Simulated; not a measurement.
# triplet C2H7B: levels of theory compared

Aim: a comparison of 6 runs (U-r2SCAN0/cc-pVDZ, U-revPBE/cc-pVDZ, UBHLYP/cc-pVDZ, UCAM-B3LYP/cc-pVDZ, UPBE-QIDH/cc-pVDZ, USVWN5/cc-pVDZ) of triplet C2H7B. 

The results are computed with an electronic-structure code.

47 further runs of the same task are left out: 47 set aside as unsound or not needed. Runs told in other sessions of the task aren't counted.

## Step 1: The molecule

C2H7B: 10 atoms, total charge 0, spin state triplet. As SMILES of the parent species, `BCC`. Geometry: relaxed at PBE0-D4/def2-TZVP. That shape belongs to the parent species and isn't relaxed for this state.

Bond lengths: B1–C2 1.551 Å, C2–C3 1.522 Å, B1–H4 1.200 Å, B1–H5 1.199 Å, C2–H6 1.102 Å, C2–H7 1.102 Å, C3–H8 1.093 Å, C3–H9 1.093 Å, C3–H10 1.093 Å. Some angles: B1–C2–C3 118.3°, B1–C2–H6 106.6°, B1–C2–H7 106.4°, C3–C2–H6 111.1°, C3–C2–H7 111.1°, C2–B1–H4 122.2°, C2–B1–H5 119.5°, C2–C3–H8 112.2°, C2–C3–H9 111.1°, C2–C3–H10 111.1°.

## Step 2: The energy at U-r2SCAN0/cc-pVDZ (run 1)

molecule.yaml reads:

```yaml
crystal:
  periodic: [false, false, false]
  atoms:
    - symbol: B
      position_ang: [-0.923200, 0.854800, -0.729500]
    - symbol: C
      position_ang: [0.421700, 0.293700, -0.199000]
    - symbol: C
      position_ang: [0.384700, -0.913600, 0.727600]
    - symbol: H
      position_ang: [-1.979600, 0.366600, -0.436300]
    - symbol: H
      position_ang: [-0.919600, 1.807100, -1.458300]
    - symbol: H
      position_ang: [0.950700, 1.138100, 0.271400]
    - symbol: H
      position_ang: [1.046800, 0.094100, -1.084500]
    - symbol: H
      position_ang: [1.384300, -1.226700, 1.039300]
    - symbol: H
      position_ang: [-0.190300, -0.697600, 1.631400]
    - symbol: H
      position_ang: [-0.092300, -1.767800, 0.240900]
basis:
  gaussian:
    orbitals: cc-pVDZ
output: {orbitals: {seedname: orbitals}}
hamiltonian:
  xc: {name: r2SCAN0}
magnetization:
  spin_polarized: true
  initial_magnetization: 2
accuracy: high
```

On the command line:

```bash
$ dft run molecule.yaml --threads 1 --pin off --max-ram 2610MiB --events-out events.jsonl --progress --plain --runs-dir runs
```

Log:

```text
Warning: RAYON_NUM_THREADS=1 ignored (pool sized by the plan → 1); use --threads N
Functional definition: r2SCAN0
  name "r2SCAN0"
  parameter a = 0.25
  parameter k0 = 0.174
  parameter k1 = 0.065
  parameter a1 = 4.9479
  exchange = (1 - a)*r2scan_x(k0 = k0, k1 = k1, a1 = a1) + a*exact_x
  correlation = r2scan_c
1881 factors; integrals over basis functions are off by at most 3.1e-9 eV
mean field evaluation 1: about -2851.6789 eV, gradient 3.0e1 eV
mean field evaluation 2: about -2847.6872 eV, gradient 3.9e1 eV
mean field evaluation 4: about -2856.5658 eV, gradient 2.1e0 eV
mean field evaluation 8: about -2856.7971 eV, gradient 2.7e-1 eV
mean field evaluation 16: about -2856.8031 eV, gradient 7.9e-2 eV
mean field evaluation 32: about -2856.8034 eV, gradient 4.0e-6 eV
mean field -2856.80342400 eV, -104.9855894212 hartree, gradient 4.1e-8 eV, S^2 2.008170; 2 other end points of the search recorded, 0 dependent functions left out
reference -2856.80342561 eV, -104.9855894801 hartree; 13, 11 occupied and 64, 66 virtual orbitals, 1881 factors
Total energy: -2856.80342561 eV, -104.9855894801 hartree
```

It took 29 s on 1 thread of Arm Neoverse V1, shared host; peak memory 0.42 GiB.

## Step 3: A single-point energy at U-revPBE/cc-pVDZ (run 2)

input.yaml reads:

```yaml
crystal:
  periodic: [false, false, false]
  atoms:
    - {symbol: B, position_ang: [-0.923200, 0.854800, -0.729500]}
    - {symbol: C, position_ang: [0.421700, 0.293700, -0.199000]}
    - {symbol: C, position_ang: [0.384700, -0.913600, 0.727600]}
    - {symbol: H, position_ang: [-1.979600, 0.366600, -0.436300]}
    - {symbol: H, position_ang: [-0.919600, 1.807100, -1.458300]}
    - {symbol: H, position_ang: [0.950700, 1.138100, 0.271400]}
    - {symbol: H, position_ang: [1.046800, 0.094100, -1.084500]}
    - {symbol: H, position_ang: [1.384300, -1.226700, 1.039300]}
    - {symbol: H, position_ang: [-0.190300, -0.697600, 1.631400]}
    - {symbol: H, position_ang: [-0.092300, -1.767800, 0.240900]}
basis:
  gaussian: {orbitals: cc-pVDZ}
accuracy: high
output: {orbitals: {seedname: orbitals}}
magnetization: {spin_polarized: true, initial_magnetization: 2}
hamiltonian: {xc: {name: revPBE}}
```

On the command line:

```bash
$ dft run input.yaml --threads 1 --pin off --max-ram 2610MiB --events-out events.jsonl --progress --plain --runs-dir runs
```

Log:

```text
Warning: RAYON_NUM_THREADS=1 ignored (pool sized by the plan → 1); use --threads N
Functional definition: revPBE
  name "revPBE"
  parameter kappa = 1.245
  parameter beta = 0.06672455060314922
  exchange = pbe_x(kappa = kappa, mu = beta*pi^2/3)
  correlation = pbe_c(beta = beta)
1881 factors; integrals over basis functions are off by at most 3.1e-9 eV
mean field evaluation 1: about -2849.4390 eV, gradient 4.0e1 eV
mean field evaluation 2: about -2829.0969 eV, gradient 6.9e1 eV
mean field evaluation 4: about -2856.5404 eV, gradient 1.4e1 eV
mean field evaluation 8: about -2858.1168 eV, gradient 2.4e0 eV
mean field evaluation 16: about -2858.1656 eV, gradient 2.9e-2 eV
mean field evaluation 32: about -2857.6139 eV, gradient 7.0e0 eV
mean field -2858.16563352 eV, -105.0356496977 hartree, gradient 3.5e-8 eV, S^2 2.003338; 4 other end points of the search recorded, 0 dependent functions left out
reference -2858.16563800 eV, -105.0356498624 hartree; 13, 11 occupied and 64, 66 virtual orbitals, 1881 factors
Total energy: -2858.16563800 eV, -105.0356498624 hartree
```

Run time: 15 s. Hardware: 1 thread of Arm Neoverse V1, shared host; peak memory 0.26 GiB.

Run 3 isn't shown in full; the table further down has it.

## Step 4: The energy at UCAM-B3LYP/cc-pVDZ (run 4)

job.yaml reads:

```yaml
crystal:
  periodic: [false, false, false]
  atoms:
    - {symbol: B, position_ang: [-0.923200, 0.854800, -0.729500]}
    - {symbol: C, position_ang: [0.421700, 0.293700, -0.199000]}
    - {symbol: C, position_ang: [0.384700, -0.913600, 0.727600]}
    - {symbol: H, position_ang: [-1.979600, 0.366600, -0.436300]}
    - {symbol: H, position_ang: [-0.919600, 1.807100, -1.458300]}
    - {symbol: H, position_ang: [0.950700, 1.138100, 0.271400]}
    - {symbol: H, position_ang: [1.046800, 0.094100, -1.084500]}
    - {symbol: H, position_ang: [1.384300, -1.226700, 1.039300]}
    - {symbol: H, position_ang: [-0.190300, -0.697600, 1.631400]}
    - {symbol: H, position_ang: [-0.092300, -1.767800, 0.240900]}
basis:
  gaussian: {orbitals: cc-pVDZ}
accuracy: high
magnetization: {spin_polarized: true, initial_magnetization: 2}
output: {orbitals: {seedname: orbitals}}
hamiltonian: {xc: {name: CAM-B3LYP}}
```

On the command line:

```bash
$ dft run job.yaml --threads 1 --pin off --max-ram 2610MiB --events-out events.jsonl --progress --plain --runs-dir runs
```

Log (excerpt; [...] marks lines left out):

```text
Warning: RAYON_NUM_THREADS=1 ignored (pool sized by the plan → 1); use --threads N
Functional definition: CAM-B3LYP
  name "CAM-B3LYP"
[...]
1881 factors; integrals over basis functions are off by at most 3.1e-9 eV
407 factors; integrals over basis functions are off by at most 2.2e-9 eV
[...]
mean field -2856.61450447 eV, -104.9786467565 hartree, gradient 8.5e-8 eV, S^2 2.005039; 2 other end points of the search recorded, 0 dependent functions left out
reference -2856.61452460 eV, -104.9786474962 hartree; 13, 11 occupied and 64, 66 virtual orbitals, 1881 factors
Total energy: -2856.61452460 eV, -104.9786474962 hartree
```

Run time: 20 s. Hardware: 1 thread of Arm Neoverse V1, shared host; peak memory 0.33 GiB.

Run 5 isn't shown in full; the table further down has it.

## Step 5: The energy at USVWN5/cc-pVDZ (run 6)

input.yaml reads:

```yaml
crystal:
  periodic: [false, false, false]
  atoms:
    - symbol: B
      position_ang: [-0.923200, 0.854800, -0.729500]
    - symbol: C
      position_ang: [0.421700, 0.293700, -0.199000]
    - symbol: C
      position_ang: [0.384700, -0.913600, 0.727600]
    - symbol: H
      position_ang: [-1.979600, 0.366600, -0.436300]
    - symbol: H
      position_ang: [-0.919600, 1.807100, -1.458300]
    - symbol: H
      position_ang: [0.950700, 1.138100, 0.271400]
    - symbol: H
      position_ang: [1.046800, 0.094100, -1.084500]
    - symbol: H
      position_ang: [1.384300, -1.226700, 1.039300]
    - symbol: H
      position_ang: [-0.190300, -0.697600, 1.631400]
    - symbol: H
      position_ang: [-0.092300, -1.767800, 0.240900]
basis:
  gaussian:
    orbitals: cc-pVDZ
total_charge: 0
accuracy: high
hamiltonian:
  xc: {name: SVWN5}
output: {orbitals: {seedname: orbitals}}
magnetization:
  spin_polarized: true
  initial_magnetization: 2
```

On the command line:

```bash
$ dft run input.yaml --threads 1 --pin off --max-ram 2610MiB --events-out events.jsonl --progress --plain --runs-dir runs
```

Log:

```text
Warning: RAYON_NUM_THREADS=1 ignored (pool sized by the plan → 1); use --threads N
Functional definition: SVWN5
  name "SVWN5"
  exchange = slater_x
  correlation = vwn5_c
1881 factors; integrals over basis functions are off by at most 3.1e-9 eV
mean field evaluation 1: about -2819.2453 eV, gradient 4.4e1 eV
mean field evaluation 2: about -2794.3849 eV, gradient 7.6e1 eV
mean field evaluation 4: about -2827.7746 eV, gradient 1.4e1 eV
mean field evaluation 8: about -2829.1001 eV, gradient 6.7e0 eV
mean field evaluation 16: about -2829.5955 eV, gradient 1.7e-4 eV
mean field evaluation 32: about -2828.7503 eV, gradient 2.7e0 eV
mean field -2829.59547843 eV, -103.9857158637 hartree, gradient 1.6e-8 eV, S^2 2.001910; 4 other end points of the search recorded, 0 dependent functions left out
reference -2829.59548176 eV, -103.9857159859 hartree; 13, 11 occupied and 64, 66 virtual orbitals, 1881 factors
Total energy: -2829.59548176 eV, -103.9857159859 hartree
```

Run time: 6.6 s. Hardware: 1 thread of Arm Neoverse V1, shared host; peak memory 0.22 GiB.

## Step 6: All runs side by side

| run | level | frozen core orbitals | energy (Eh) | HOMO energy (eV) | ⟨S²⟩ | wall time |
| --- | --- | --- | --- | --- | --- | --- |
| 1 | U-r2SCAN0/cc-pVDZ | – | -104.985589 | -4.18 | 2.008 | 29 s |
| 2 | U-revPBE/cc-pVDZ | – | -105.035650 | -2.71 | 2.003 | 15 s |
| 3 | UBHLYP/cc-pVDZ | – | -104.981212 | -4.68 | 2.009 | 20 s |
| 4 | UCAM-B3LYP/cc-pVDZ | – | -104.978647 | -5.09 | 2.005 | 20 s |
| 5 | UPBE-QIDH/cc-pVDZ | 3 | -104.866781 | -5.48 | 2.011 | 26 s |
| 6 | USVWN5/cc-pVDZ | – | -103.985716 | -2.73 | 2.002 | 6.6 s |

## Step 7: Outcome

```
                                 quantity          value
                      run 6: total energy  -103.98572 Eh
run 6: HOMO energy (highest over α and β)       -2.73 eV
                              run 6: ⟨S²⟩          2.002
```

**Reading.** Totals of different functionals can't be ranked against each other. All runs together took 1.9 min, the longest 29 s.
